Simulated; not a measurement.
A nudged elastic band was laid between two geometries of CH$_{7}$AlO (10 atoms, charge 0, multiplicity 1).

These are results of an electronic-structure code, RKS PBE-D4/def2-SVPD, not measurements.

```json
{
 "movable images": "5",
 "climbing image": "yes",
 "spring": "5.0 eV/Å²",
 "optimiser": "quadratic models (default)",
 "start path": "through a guess of the saddle point",
 "force threshold": "0.05 eV/Å",
 "iteration limit": "60",
 "end points": "relaxed"
}
```

First end point:

```xyz
10
Properties=species:S:1:pos:R:3
Al -0.023 0.110 0.172
H -0.157 0.480 1.741
H 1.364 0.447 -0.563
C -1.680 -0.003 -0.919
H -2.536 -0.450 -0.369
H -2.018 1.005 -1.242
H -1.538 -0.588 -1.855
O 0.186 -1.941 0.538
H -0.534 -2.464 0.140
H 0.172 -2.121 1.497
```

Last end point:

```xyz
10
Properties=species:S:1:pos:R:3
Al 0.104 -0.626 -0.372
H -0.427 0.230 1.872
H 1.416 0.273 -0.428
C -1.681 -0.015 -0.916
H -2.499 -0.594 -0.441
H -1.841 1.056 -0.671
H -1.818 -0.107 -2.015
O 0.419 -2.293 0.046
H -0.278 -2.966 0.067
H -0.158 -0.482 1.996
```

Task: What changes between the two ends?

Result: Bonds broken: Al1–H2, O8–H10. Bonds formed: H2–H10. CH7AlO becomes CH5AlO + H2.

Task: What energy profile does the band end with?

Result: The run converged. The highest image is number 3 of 0 to 6, 0.42 eV above the first end and 0.79 eV above the last; the last end lies 0.38 eV below the first. A vibrational analysis at the climbing image gives one clearly imaginary mode, 1031i cm⁻¹: a first-order saddle point. The orbitals stay closed-shell, which can raise the energy where a bond breaks towards radicals; this wasn't checked here.

```tsv
image	path coordinate (Å)	energy (eV)	Al1–H2 (Å)	O8–H10 (Å)	H2–H10 (Å)
0	0.00	0.00	1.62	0.98	2.63
1	0.47	0.03	1.63	0.98	2.19
2	0.93	0.14	1.66	1.01	1.64
3	1.40	0.42	1.79	1.24	1.08
4	1.99	-0.15	2.12	1.89	0.80
5	2.59	-0.36	2.41	2.43	0.77
6	3.18	-0.38	2.46	2.72	0.77
```

Task: What is the geometry of the highest image?

Result: 
```xyz
10
Properties=species:S:1:pos:R:3
Al 0.010 -0.194 -0.050
H -0.164 -0.214 1.728
H 1.377 0.519 -0.448
C -1.715 0.039 -0.958
H -2.554 -0.449 -0.420
H -1.984 1.108 -1.083
H -1.683 -0.398 -1.979
O 0.315 -2.019 0.520
H -0.391 -2.675 0.381
H 0.025 -1.242 1.448
```

Task: What are the harmonic wavenumbers there?

Result: 1031i, 87, 161, 300, 472, 502, 546, 596, 613, 699, 727, 753, 1011, 1163, 1335, 1363, 1368, 1627, 1823, 1903, 2952, 3038, 3051, 3734 cm⁻¹.

Run time: 54 s on 4 threads of Arm Neoverse V1, on a shared host, peak memory 0.15 GiB.
